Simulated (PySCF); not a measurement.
Isomers of C4H6F2, mass 92.044 u with the commonest isotopes. Computed with PBE0-D3(BJ)/def2-SVP geometry optimisation, gas phase in PySCF 2.14.0. One conformer each, none proved a minimum here; rigid rotors.

Task: Order these by rotational constant A, smallest first.
A. `[CH3:1]/[CH:2]=[CH:3]\[CH:4]([F:5])[F:6]` with C2–C3–C4–F5 -54°
B. `[CH2:1]=[CH:2][CH2:3][CH:4]([F:5])[F:6]` with C1–C2–C3–C4 -122°, C2–C3–C4–F5 -60°
C. `[F:1][CH2:2][C:3]1([F:4])[CH2:5][CH2:6]1` with F1–C2–C3–F4 180°

Result: C (5351 MHz), A (7180 MHz), B (8086 MHz).

Task: Order these by rotational constant C, smallest first.
A. `[CH3:1]/[CH:2]=[CH:3]\[CH:4]([F:5])[F:6]` with C2–C3–C4–F5 -54°
B. `[CH2:1]=[CH:2][CH2:3][CH:4]([F:5])[F:6]` with C1–C2–C3–C4 -122°, C2–C3–C4–F5 -60°
C. `[F:1][CH2:2][C:3]1([F:4])[CH2:5][CH2:6]1` with F1–C2–C3–F4 180°

Result: B (1676 MHz), A (1855 MHz), C (2400 MHz).

Task: Order these by out-of-plane moment Σ m c² = (Ia + Ib − Ic)/2, smallest first.
A. `[CH2:1]=[CH:2][CH2:3][CH:4]([F:5])[F:6]` with C1–C2–C3–C4 -122°, C2–C3–C4–F5 -60°
B. `[F:1][CH2:2][C:3]1([F:4])[CH2:5][CH2:6]1` with F1–C2–C3–F4 180°
C. `[CH3:1]/[CH:2]=[CH:3]\[CH:4]([F:5])[F:6]` with C2–C3–C4–F5 -54°

Result: C (8.74 u·Å²), A (10.03 u·Å²), B (21.85 u·Å²).

| SMILES | point group | Ia (u·Å²) | Ib (u·Å²) | Ic (u·Å²) | κ | μa (D) | μb (D) | μc (D) |
| --- | --- | --- | --- | --- | --- | --- | --- | --- |
| C=CCC(F)F | C1 | 62.50 | 259.14 | 301.59 | -0.91 | 1.69 | 0.63 | 0.47 |
| C/C=C\C(F)F | C1 | 70.39 | 219.47 | 272.38 | -0.83 | 2.12 | 0.70 | 0.91 |
| FCC1(F)CC1 | Cs | 94.45 | 159.81 | 210.56 | -0.48 | 0.06 | 0.11 | 0.00 |

Time and hardware: 3 timed runs behind this (PBE0-D3(BJ)/def2-SVP geometry optimisation; inputs of 12 atoms) needed 33 to 87 s of wall time each, on one thread of Arm Neoverse N1 or Arm Neoverse V1 (where recorded). Some hosts were shared with other jobs, which can slow a run.
